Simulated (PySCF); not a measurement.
# CClF3: the cost of one run

Program: PySCF 2.14.0. Level of theory: levels as typed in each script, gas phase, geometry from GFN2-xTB. These are calculated values, not measurements.

## (1) Where the work starts

5 atoms, charge 0, spin multiplicity 1.

Bond lengths: F1–C2 1.323 Å, C2–F3 1.323 Å, C2–F4 1.323 Å, C2–Cl5 1.775 Å. Angles: F1–C2–F3 108.2°, F1–C2–F4 108.2°, F1–C2–Cl5 110.7°, F3–C2–F4 108.2°, F3–C2–Cl5 110.7°, F4–C2–Cl5 110.7°.

Geometry (Å):

```xyz
5
CClF3
F     0.8189   -0.6470    1.0543
C     0.3510    0.0000    0.0000
F     0.8185    1.2367    0.0330
F     0.8181   -0.5897   -1.0877
Cl   -1.4238    0.0000    0.0002
```

## (2) Excited states (CAM-B3LYP/6-31+g*)

File input.py:

```python
import numpy as np
from pyscf import gto, scf, dft, tdscf
from pyscf.scf import atom_ks, atom_hf
from scipy.linalg import block_diag

def solve(mol, dm0=None, hcore=None):
    mf = (dft.UKS if mol.spin else dft.RKS)(mol, xc='camb3lyp')
    mf.grids.level = 3
    mf = mf.density_fit(auxbasis='def2-universal-jkfit')
    mf.conv_tol, mf.max_cycle = 1e-8, 80
    if hcore is not None:
        mf.get_hcore = lambda *args: hcore
    mf.kernel(dm0)
    if not mf.converged:
        mf = mf.newton().run(mf.mo_coeff, mf.mo_occ, max_cycle=30)
    assert mf.converged, 'SCF not converged'
    return mf

mol = gto.M(atom='''
F      0.81888    -0.64703     1.05430
C      0.35098     0.00000     0.00004
F      0.81850     1.23668     0.03299
F      0.81808    -0.58965    -1.08770
Cl    -1.42382     0.00000     0.00020
''', basis='6-31+g*', charge=0, spin=0, verbose=4)
mf = solve(mol)
td = mf.TDA()
td.nstates, td.singlet, td.conv_tol = 6, True, 1e-5
td.kernel()
td.analyze()
x, y = np.array([p[0] for p in td.xy]), np.array([p[1] + 0 * p[0] for p in td.xy])
f, mu = td.oscillator_strength(), td.transition_dipole()
nto = [td.get_nto(state=i + 1, verbose=4) for i in range(len(td.e))]
# spherically averaged free atoms, for the promolecule
atm = atom_ks.get_atm_nrks(mol, xc='camb3lyp')
pro = block_diag(*[(atm[a[0]][2] * atm[a[0]][3]) @ atm[a[0]][2].T for a in mol._atom])
np.savez('result.npz', e=td.e, f=f, ok=td.converged, w=[n[0] for n in nto], nto=[n[1] for n in nto], x=x, y=y, c=mf.mo_coeff, occ=mf.mo_occ, eps=mf.mo_energy, pro=pro, mu=mu)
```

Started as:

```sh
$ OMP_NUM_THREADS=1 python input.py
```

Q: Estimate wall time and peak memory on 1 thread of AMD EPYC 7R43 (Zen 3), shared host.

About 3.5 min, with a peak of 0.51 GiB.
